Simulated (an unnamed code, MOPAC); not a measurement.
Reaction (SMILES): c1ccoc1 → [c]1ccoc1 + H atom (the C-H bond breaks)

Wanted: bond dissociation energy (enthalpy at 298 K), in kcal/mol. Terms: spin-orbit terms left out; dispersion terms only where a functional's name holds one; UHF or UKS for open shells; non-relativistic; six Cartesian d functions in 6-31G* and its kin unless marked 5d. First-principles rows: single points at B3LYP-D3(BJ) geometries (unnamed code), with unscaled harmonic terms from B3LYP/6-31G* at its own minima. Semi-empirical rows: MOPAC heats of formation at their own minima for 298 K.

| species | coefficient | E at B3LYP/6-31G* (unnamed code), Eh | E at B3LYP/def2-TZVPD (unnamed code), Eh | H(298 K) - E, kcal/mol | heat of formation at AM1 (MOPAC), kcal/mol |
|---|---|---|---|---|---|
| c1ccoc1 | -1 | -230.02043 | -230.11626 | 46.96 | 2.89 |
| [c]1ccoc1 | +1 | -229.32153 | -229.41542 | 39.00 | 67.24 |
| H atom | +1 | -0.50027 | -0.50215 | 1.48 | 52.10 |

 1 Eh = 627.5095 kcal/mol.

Task: Compute it at each level from the table.

Result: 
- B3LYP/6-31G*: the sum of coefficient times E is 0.19863 Eh, or 124.64 kcal/mol; the thermal terms add -6.48. Result: 118.2 kcal/mol.
- B3LYP/def2-TZVPD: the sum of coefficient times E is 0.19869 Eh, or 124.68 kcal/mol; the thermal terms add -6.48. Result: 118.2 kcal/mol.
- AM1: the sum of coefficient times heat of formation is 116.45 kcal/mol; it needs no thermal term.
